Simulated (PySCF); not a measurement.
**CHO2 (SMILES [O]C=O) at UB2PLYP/STO-3G**

What is the vertical doublet–quartet gap of CHO2 at UB2PLYP/STO-3G? 

Program for the calculation: PySCF 2.14.0.

12 further runs of the same task are left out: 3 that didn't finish, 9 set aside as unsound or not needed.

## (1) The system as given

CHO2: 4 atoms, total charge 0, spin state doublet. As SMILES, `[O]C=O`. The shape is that of a PBE0-D4/def2-TZVP optimisation.

Bond lengths: O1–C2 1.215 Å, C2–O3 1.215 Å, C2–H4 1.171 Å. Angles: O1–C2–O3 145.7°, O1–C2–H4 107.1°, O3–C2–H4 107.1°.

## (2) The energy at UB2PLYP/STO-3G

The input, calc.py:

```python
# [O]C=O
from pyscf import gto, dft, mp

mol = gto.M(
    atom=[
    ('O', (-1.139100, 0.040200, 0.481900)),
    ('C', (-0.004500, -0.097700, 0.071000)),
    ('O', (1.014500, -0.755200, 0.138000)),
    ('H', (0.184800, 0.752600, -0.711300)),
],
    charge=0,
    spin=1,
    basis='sto-3g',
    verbose=3,
    max_memory=1860,
)

mf = dft.UKS(mol, xc='0.53*HF + 0.47*B88, 0.73*LYP')
mf.conv_tol = 1e-10
mf.grids.level = 5
mf.kernel()
if not mf.converged:
    mf = mf.newton().run(mf.mo_coeff, mf.mo_occ)

pt = mp.MP2(mf, frozen=3).run()
e_final = mf.e_tot + 0.27 * pt.e_corr
print('PT2 part  %.8f' % (0.27 * pt.e_corr))
print('Final energy', e_final)
```

Started as:

```sh
$ OMP_NUM_THREADS=1 python calc.py
```

Log:

```text
WARN: HOMO -0.239112233370594 >= LUMO -0.239112233370597

converged SCF energy = -186.146850342413  <S^2> = 0.76233908  2S+1 = 2.0123013
E(UMP2) = -186.43791549618  E_corr = -0.291065153766604
E(SCS-UMP2) = -186.419981912284  E_corr = -0.273131569870787
PT2 part  -0.07858759
Final energy -186.22543793393018
```

It took 4.5 s on 1 thread of Arm Neoverse V2, shared host; peak memory 0.19 GiB.

## (3) The quartet

The input, run.py:

```python
from pyscf import gto, dft, mp

mol = gto.M(
    atom='O -1.139100 0.040200 0.481900; C -0.004500 -0.097700 0.071000; O 1.014500 -0.755200 0.138000; H 0.184800 0.752600 -0.711300',
    basis='sto-3g',
    spin=3,
    verbose=3,
    max_memory=1860,
)

mf = dft.UKS(mol)
mf.xc = '0.53*HF + 0.47*B88, 0.73*LYP'
mf.grids.level = 5
mf.conv_tol = 1e-10
mf.kernel()
if not mf.converged:
    mf = mf.newton().run(mf.mo_coeff, mf.mo_occ)

pt = mp.MP2(mf, frozen=3).run()
e_final = mf.e_tot + 0.27 * pt.e_corr
print('PT2 part  %.8f' % (0.27 * pt.e_corr))
print('Final energy', e_final)
```

Started as:

```sh
$ OMP_NUM_THREADS=1 python run.py
```

Log:

```text
WARN: HOMO 0.103374145011668 >= LUMO -0.355793779087234

converged SCF energy = -186.001253735345  <S^2> = 3.7579352  2S+1 = 4.0039656
E(UMP2) = -186.099755039912  E_corr = -0.098501304566246
E(SCS-UMP2) = -186.097663284807  E_corr = -0.0964095494615599
PT2 part  -0.02659535
Final energy -186.02784908757826
```

Wall time 3.6 s (1 thread of Arm Neoverse V2, shared host); peak memory 0.19 GiB.

## (4) Results

Level: UB2PLYP/STO-3G, 3 core orbitals frozen.

```
                                                         quantity          value
                                            doublet: total energy  -186.22544 Eh
                                doublet: dipole moment (SCF part)         1.24 D
doublet: HOMO energy (SCF part's orbitals) (highest over α and β)       -5.68 eV
 doublet: LUMO energy (SCF part's orbitals) (lowest over α and β)       -0.10 eV
                                                    doublet: ⟨S²⟩          0.762
                                            quartet: total energy  -186.02785 Eh
                                quartet: dipole moment (SCF part)         0.52 D
quartet: HOMO energy (SCF part's orbitals) (highest over α and β)       -1.50 eV
 quartet: LUMO energy (SCF part's orbitals) (lowest over α and β)        1.42 eV
                                                    quartet: ⟨S²⟩          3.758
                 vertical energy of the quartet above the doublet       5.377 eV
```

What this shows: At this shape the quartet lies 5.38 eV (124 kcal/mol) above the doublet. In a minimal basis such a difference can be off by several eV, whatever the method. Mulliken charges (quartet) run from -0.07 on O3 to +0.10 on H4.
